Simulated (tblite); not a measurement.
# singlet C3H4N+: levels of theory compared

Wanted: a comparison of 3 runs (IPEA1-xTB, GFN2-xTB, GFN1-xTB) of singlet C3H4N+. 

The calculation is run with tblite 0.8.0.

17 further runs of the same task are left out: 17 set aside as unsound or not needed.

## 1. The structure to begin with

The species is C3H4N+ (8 atoms), meant as a singlet with charge +1. SMILES of the parent species: `[CH2]CC#N`. The shape is that of a GFN2-xTB optimisation. This is one conformer, not always the lowest. That shape belongs to the parent species and isn't relaxed for this state.

Bond lengths: C1–C2 1.477 Å, C2–C3 1.452 Å, C3–N4 1.143 Å, C1–H5 1.073 Å, C1–H6 1.072 Å, C2–H7 1.094 Å, C2–H8 1.094 Å. Angles: C1–C2–C3 106.8°, C2–C3–N4 176.6°, C1–C2–H7 112.1°, C1–C2–H8 112.1°, C3–C2–H7 108.0°, C3–C2–H8 108.0°, C2–C1–H5 119.9°, C2–C1–H6 119.9°, H7–C2–H8 109.7°, H5–C1–H6 118.7°.

## 2. Energy and forces at IPEA1-xTB (run 1)

The input, script.py:

```python
import json
import numpy as np
from ase import Atoms
from tblite.ase import TBLite
from ase.units import Debye

mol = Atoms(
    symbols=["C", "C", "C", "N", "H", "H", "H", "H"],
    positions=[
        [-0.590290, 0.669860, 0.649820],
        [0.595170, 0.045860, 0.027210],
        [0.102370, -0.953570, -0.904360],
        [-0.348490, -1.723030, -1.619730],
        [-1.109320, 1.458090, 0.139040],
        [-1.069070, 0.194630, 1.482750],
        [1.227610, -0.460560, 0.762830],
        [1.192010, 0.768710, -0.537570],
    ],
)
start = mol.get_positions()

mol.calc = TBLite(
    method="IPEA1-xTB",
    charge=1,
    multiplicity=1,
    accuracy=0.1,
    spin_polarization=1.0,
)
print(f"Energy: {mol.get_potential_energy():.6f} eV")
print(f"Dipole: {np.linalg.norm(mol.get_dipole_moment()) / Debye:.4f} D")
for a, q in zip(mol, mol.get_charges()):
    print(f"{a.symbol}{a.index + 1} {q:+.4f}")
print("Forces (eV/angstrom):")
for a, F in zip(mol, mol.get_forces()):
    print(f"{a.symbol:<2} {F[0]:11.6f} {F[1]:11.6f} {F[2]:11.6f}")
json.dump(dict(energy=mol.get_potential_energy(), forces=mol.get_forces().tolist(), dipole=mol.get_dipole_moment().tolist(), charges=mol.get_charges().tolist(),
               symbols=mol.get_chemical_symbols(), start=start.tolist(), final=mol.positions.tolist()), open("results.json", "w"))
```

Command:

```console
$ python script.py
```

Standard output:

```text
------------------------------------------------------------
  cycle        total energy    energy error   density error
------------------------------------------------------------
      1     -12.37117964982  -1.2658438E+01   3.6467191E-01
      2     -12.04102739623   3.3015225E-01   3.5841759E-01
      3     -12.49719058544  -4.5616319E-01   1.9388847E-01
      4     -12.64470301843  -1.4751243E-01   9.2645013E-03
      5     -12.64476332727  -6.0308844E-05   1.0296552E-02
      6     -12.64500964364  -2.4631637E-04   7.8780182E-03
      7     -12.64521921026  -2.0956661E-04   2.3922225E-03
      8     -12.64524616371  -2.6953451E-05   2.8460984E-04
      9     -12.64524671731  -5.5360173E-07   3.0561123E-05
     10     -12.64524672120  -3.8915786E-09   7.1528346E-06
     11     -12.64524672118   1.7973179E-11   4.5803941E-06
     12     -12.64524672131  -1.2248158E-10   7.5563671E-07
------------------------------------------------------------

 total:                                   0.010 sec
Energy: -344.094690 eV
Dipole: 4.8692 D
C1 +0.1724
C2 +0.0400
C3 +0.1832
N4 -0.1029
H5 +0.1884
H6 +0.1884
H7 +0.1650
H8 +0.1655
Forces (eV/angstrom):
C     1.624921   -1.980804   -1.988725
C    -0.784814    1.384886    1.341817
C    -1.372025   -0.717818   -0.647808
N     0.828420    0.848378    0.781346
H    -0.020071    0.529699    0.038473
H    -0.030219    0.044209    0.572784
H    -0.117568   -0.184740    0.089720
H    -0.128644    0.076190   -0.187607
```

It took 0.41 s on 1 thread of Intel Xeon at 2.70GHz, shared host.

## 3. Energy and gradient at GFN2-xTB (run 2)

The input, calc.py:

```python
import json
import numpy as np
from tblite.interface import Calculator

symbols = ["C", "C", "C", "N", "H", "H", "H", "H"]
numbers = np.array([6, 6, 6, 7, 1, 1, 1, 1])
positions = np.array([  # bohr
    [-1.115486, 1.265852, 1.227982],
    [1.124708, 0.086663, 0.051419],
    [0.193451, -1.801986, -1.708993],
    [-0.658551, -3.256055, -3.060846],
    [-2.096311, 2.755391, 0.262748],
    [-2.020250, 0.367797, 2.801991],
    [2.319847, -0.870332, 1.441540],
    [2.252572, 1.452651, -1.015860],
])

xtb = Calculator("GFN2-xTB", numbers, positions, charge=1, uhf=0)
xtb.set("verbosity", 0)
xtb.set("accuracy", 0.1)
xtb.add("spin-polarization", 1.0)
wfn = xtb.singlepoint()

print(f"Total energy: {wfn.get('energy') * 27.211386:.8f} eV")
eps = np.atleast_2d(wfn.get("orbital-energies")) * 27.211386
occ = np.atleast_2d(wfn.get("orbital-occupations"))
filled = occ.sum(axis=0) if eps.shape[0] == 1 else occ[0]
homo = np.nonzero(filled > 0.5)[0].max()
print("  MO   occupation   energy/eV")
for i in range(max(0, homo - 4), min(eps.shape[1], homo + 5)):
    print(f"{i + 1:4d} {filled[i]:10.4f} {eps[0, i]:12.4f}")
mu = wfn.get("dipole") * 2.541746
print(f"|mu|: {np.linalg.norm(mu):.4f} D, components " + " ".join(f"{c:.4f}" for c in mu))
q = wfn.get("charges")
g = wfn.get("gradient")
print("atom     charge      dE/dx        dE/dy        dE/dz   (Eh/bohr)")
for i, s in enumerate(symbols):
    print(f"{s:<2}{i + 1:<3} {q[i]:9.4f} {g[i, 0]:12.7f} {g[i, 1]:12.7f} {g[i, 2]:12.7f}")
print(f"gradient norm {np.linalg.norm(g):.6f} Eh/bohr")
out = {k: np.asarray(wfn.get(k)).tolist() for k in ("energy", "gradient", "charges", "dipole", "orbital-energies", "orbital-occupations")}
out.update(symbols=symbols, positions=(positions * 0.529177210903).tolist())
json.dump(out, open("results.json", "w"))
```

Command:

```console
$ python calc.py
```

Standard output:

```text
Total energy: -292.78547747 eV
  MO   occupation   energy/eV
   6     1.0000     -21.1936
   7     1.0000     -20.2869
   8     1.0000     -19.6756
   9     1.0000     -19.0649
  10     1.0000     -18.6402
  11     0.0000     -17.2983
  12     0.0000     -12.4039
  13     0.0000     -12.3306
  14     0.0000      -4.1181
|mu|: 2.5737 D, components 0.3033 1.8632 1.7493
atom     charge      dE/dx        dE/dy        dE/dz   (Eh/bohr)
C 1      0.0635   -0.0292655    0.0250687    0.0255214
C 2     -0.0342    0.0183500   -0.0272938   -0.0264994
C 3      0.1663    0.0220973    0.0225717    0.0208684
N 4      0.0208   -0.0166602   -0.0176122   -0.0162385
H 5      0.1930    0.0023821   -0.0092824    0.0013080
H 6      0.1930    0.0024080    0.0011726   -0.0100584
H 7      0.1985    0.0001990    0.0068010   -0.0018180
H 8      0.1990    0.0004893   -0.0014259    0.0069166
gradient norm 0.080663 Eh/bohr
```

Run time: 0.25 s. Hardware: 1 thread of Intel Xeon at 2.70GHz, shared host.

## 4. Energy and forces at GFN1-xTB (run 3)

The input, input.xyz:

```xyz
8

C     -0.590290     0.669860     0.649820
C      0.595170     0.045860     0.027210
C      0.102370    -0.953570    -0.904360
N     -0.348490    -1.723030    -1.619730
H     -1.109320     1.458090     0.139040
H     -1.069070     0.194630     1.482750
H      1.227610    -0.460560     0.762830
H      1.192010     0.768710    -0.537570
```

The input, job.py:

```python
"""GFN1-xTB energy and gradient"""
import json
import numpy as np
from tblite.interface import Calculator
from tblite.interface import symbols_to_numbers

symbols = list(map(str, np.loadtxt("input.xyz", skiprows=2, usecols=0, dtype=str, ndmin=1)))
numbers = np.array(symbols_to_numbers(symbols))
positions = np.loadtxt("input.xyz", skiprows=2, usecols=(1, 2, 3), ndmin=2) / 0.5291772

xtb = Calculator("GFN1-xTB", numbers, positions, charge=1, uhf=0)
xtb.set("verbosity", 0)
xtb.set("accuracy", 0.1)
xtb.add("spin-polarization", 1.0)
result = xtb.singlepoint()

print(f"total energy: {result.get('energy'):.8f} Eh")
eps = np.atleast_2d(result.get("orbital-energies")) * 27.211386
occ = np.atleast_2d(result.get("orbital-occupations"))
filled = occ.sum(axis=0) if eps.shape[0] == 1 else occ[0]
homo = np.nonzero(filled > 0.5)[0].max()
print("  MO   occupation   energy/eV")
for i in range(max(0, homo - 4), min(eps.shape[1], homo + 5)):
    print(f"{i + 1:4d} {filled[i]:10.4f} {eps[0, i]:12.4f}")
mu = result.get("dipole") * 2.541746
print(f"Dipole moment: {np.linalg.norm(mu):.4f} D, components " + " ".join(f"{c:.4f}" for c in mu))
q = result.get("charges")
g = result.get("gradient")
print("atom     charge      dE/dx        dE/dy        dE/dz   (Eh/bohr)")
for i, s in enumerate(symbols):
    print(f"{s:<2}{i + 1:<3} {q[i]:9.4f} {g[i, 0]:12.7f} {g[i, 1]:12.7f} {g[i, 2]:12.7f}")
print(f"gradient norm {np.linalg.norm(g):.6f} Eh/bohr")
out = {k: np.asarray(result.get(k)).tolist() for k in ("energy", "gradient", "charges", "dipole", "orbital-energies", "orbital-occupations")}
out.update(symbols=symbols, positions=(positions * 0.529177210903).tolist())
json.dump(out, open("results.json", "w"))
```

Command:

```console
$ python job.py
```

Standard output:

```text
total energy: -11.03975468 Eh
  MO   occupation   energy/eV
   6     1.0000     -22.2172
   7     1.0000     -21.3391
   8     1.0000     -20.0751
   9     1.0000     -19.8382
  10     1.0000     -19.7489
  11     0.0000     -18.2072
  12     0.0000     -12.6510
  13     0.0000     -12.5675
  14     0.0000     -10.3216
Dipole moment: 3.5338 D, components -0.1063 2.5667 2.4267
atom     charge      dE/dx        dE/dy        dE/dz   (Eh/bohr)
C 1      0.2327   -0.0279004    0.0280147    0.0283226
C 2     -0.0145    0.0069766   -0.0315536   -0.0301946
C 3      0.2596    0.0207475    0.0125236    0.0113779
N 4     -0.0788   -0.0064086   -0.0023757   -0.0021012
H 5      0.1518    0.0031756   -0.0094140    0.0011596
H 6      0.1518    0.0032220    0.0010635   -0.0102346
H 7      0.1485    0.0000030    0.0031138   -0.0015519
H 8      0.1489    0.0001844   -0.0013722    0.0032224
gradient norm 0.073007 Eh/bohr
```

Run time: 0.27 s. Hardware: 1 thread of Intel Xeon at 2.70GHz, shared host.

## 5. All runs side by side

| run | level | energy (Eh) | largest force (eV/Å) | wall time |
| --- | --- | --- | --- | --- |
| 1 | IPEA1-xTB | -12.645247 | 3.243 | 0.41 s |
| 2 | GFN2-xTB | -10.759668 | 2.377 | 0.25 s |
| 3 | GFN1-xTB | -11.039755 | 2.501 | 0.27 s |

## 6. What came out

| quantity | value |
| --- | --- |
| run 3: total energy | -11.03975 Eh |
| run 3: HOMO energy | -19.75 eV |
| run 3: LUMO energy | -18.21 eV |
| run 3: HOMO–LUMO gap | 1.54 eV |
| run 3: largest force on an atom | 2.501 eV/Å |

Force-field and semi-empirical energies have zeros of their own, so their totals don't compare. All runs together took 0.93 s, the longest 0.41 s.
